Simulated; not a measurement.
Input file:

```yaml
crystal:
  periodic: [false, false, false]
  atoms:
    - {symbol: Ga, position_ang: [0.000000, -0.042570, 0.722235]}
    - {symbol: C, position_ang: [0.000000, 0.135597, -1.203049]}
    - {symbol: O, position_ang: [0.000000, 0.005359, -2.345494]}
    - {symbol: H, position_ang: [0.000000, 1.243885, 1.606842]}
basis:
  gaussian: {orbitals: cc-pVDZ}
magnetization: {spin_polarized: false, initial_magnetization: 4}
correlation: {method: sc_nevpt2, electrons: outside_noble_gas, active_space: {window: {electrons: 6, orbitals: 6}, states: [{multiplicity: 5, irrep: E1u, weights: [1]}]}}
accuracy: high
```

```sh
$ dft run in.yaml --threads 1 --pin off --events-out ev --progress --plain --max-ram 2393MiB
```

**Question.** One thing in this input was set wrong on purpose, beside settings that are merely unusual. What is the gravest fault, and what does the program do?

**Answer.** Irrep not in the group. How the run ends: stopped by an error.
```
the irreps are read with x along [0.000, 1.000, 0.000], y along [0.000, 0.000, 1.000] and z along [1.000, 0.000, 0.000] of the geometry given
1231 factors; integrals over basis functions are off by at most 4.4e-9 eV
mean field evaluation 1: about -55405.3377 eV, gradient 2.5e1 eV
mean field evaluation 2: about -55405.3494 eV, gradient 2.5e1 eV
mean field evaluation 4: about -55408.0424 eV, gradient 7.0e0 eV
mean field evaluation 8: about -55409.3022 eV, gradient 1.2e0 eV
mean field evaluation 16: about -55409.3229 eV, gradient 1.5e-8 eV
mean field evaluation 32: about -55406.2051 eV, gradient 8.2e0 eV
mean field evaluation 64: about -55408.8943 eV, gradient 4.5e-8 eV
mean field evaluation 96: about -55408.7800 eV, gradient 3.9e0 eV
mean field evaluation 128: about -55408.8941 eV, gradient 1.1e-1 eV
mean field evaluation 160: about -55409.3229 eV, gradient 2.9e-8 eV
mean field -55409.32288779 eV, -2036.2550583382 hartree, gradient 2.9e-8 eV, S^2 6.000000; 15 other end points of the search recorded, 0 dependent functions left out
reference -55409.32288779 eV, -2036.2550583382 hartree; 25, 21 occupied and 35, 39 virtual orbitals, 1231 factors
Error: the irrep E1u is not accepted for these orbitals, which take A', A'', or 1 to 2
```

Timing: the run behind this (4 atoms in its input) lasted 9.5 s of wall time on one thread of Arm Neoverse V1. The host was shared, and the program was a development build.
